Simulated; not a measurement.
System: hcp Y. Method: PBE (PAW).

Settings: plane-wave cutoff 500 eV, 5×5×5 k mesh, Fermi–Dirac smearing 0.1 eV, cell of 36 sites, scalar-relativistic PAW data made under PBE.

**Question.** Predict the vacancy formation energy and vacancy formation energy before relaxation.

**Answer.** 
* **vacancy formation energy**: 1.89 eV
* **vacancy formation energy before relaxation**: 1.93 eV

Note: energies are extrapolated to zero smearing, and mesh and cell size move such values by some hundredths of an eV or more.

Computed values are for the static lattice.

Computing time: about 22 core-minutes (a rough figure).
